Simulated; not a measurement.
Input for the program: R-RI-MP2/aug-cc-pVTZ on H2O (SMILES O) with ghost functions, monomers drawn apart or pushed together. Files ending in .json are basis or fitting sets from the Basis Set Exchange.

Input:
```yaml
crystal:
  periodic: [false, false, false]
  atoms:
    - {symbol: O, position_ang: [-0.28487111, 0.50838819, 4.11667086]}
    - {symbol: H, position_ang: [-0.66014443, 0.53374263, 3.21869432]}
    - {symbol: H, position_ang: [-0.38407036, -0.40248711, 4.40900805]}
basis:
  gaussian:
    orbitals: aug-cc-pVTZ
    fitting: {mean_field: def2-universal-JKFIT, correlation: aug-cc-pVTZ-RIFIT.json}
    ghost_atoms:
      - {symbol: N, position_ang: [-1.07292101, 0.40476374, 0.50212133]}
      - {symbol: Se, position_ang: [0.39155693, -0.45012421, -0.29184315]}
      - {symbol: H, position_ang: [-1.14490648, 1.36278812, 0.18172996]}
      - {symbol: H, position_ang: [-1.93319109, -0.08622279, 0.29239135]}
      - {symbol: H, position_ang: [-0.03128953, -0.39510186, -1.71329138]}
magnetization: {spin_polarized: false}
correlation: {method: mp2, electrons: outside_noble_gas}
scf: {lower_state_search: off}
```

The head of its log:

```
WARN dft: RAYON_NUM_THREADS=1 ignored (pool sized by the plan → 1); use --threads N
Functional definition: HF
these checks for a lower state are left out or cut short: stability, starts, cluster_reference, orbital_swaps, neighbouring_geometries, increment
integrals: 0.25 GiB planned
510 factors; integrals over basis functions are off by at most 1.1e0 eV
mean field: 0.43 GiB planned
mean field evaluation 1: about -2067.8127 eV, gradient 3.4e1 eV
mean field evaluation 2: about -2068.9509 eV, gradient 2.2e1 eV
mean field evaluation 4: about -2069.6895 eV, gradient 3.3e-1 eV
mean field -2069.69001207 eV, -76.0597050574 hartree, gradient 1.1e-6 eV, S^2 0.000000; 0 other end points of the search recorded, 0 dependent functions left out
1 core orbitals not correlated
633 factors; their error is unknown
reference -2069.69001207 eV, -76.0597050574 hartree; 4, 4 occupied and 261, 261 virtual orbitals, 633 factors
```

Q: What total energy does the run end on?

A: -76.3289 hartree.
